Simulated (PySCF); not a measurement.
Job for PySCF: R-HF/3-21G on AlH, a point of a bond scan (R = 1.994 Å).

```python
from pyscf import gto, scf, dft, mp
from pyscf.data.elements import chemcore

mol = gto.M(
    atom='''
    Al   -0.00000000   -0.00000000   -0.11871804
    H     0.00000000    0.00000000    1.87574510
    ''',
    basis='3-21g',
    charge=0, spin=0, verbose=3, max_memory=1800)
mf = scf.RHF(mol)
mf.conv_tol = 1e-8
mf.max_cycle = 100
mf.kernel()
if not mf.converged:
    mf = mf.newton().run(mf.mo_coeff, mf.mo_occ)
```

The log:

```
converged SCF energy = -241.109343628281
```

The run converged.

Cost: roughly 0.05 core-seconds.
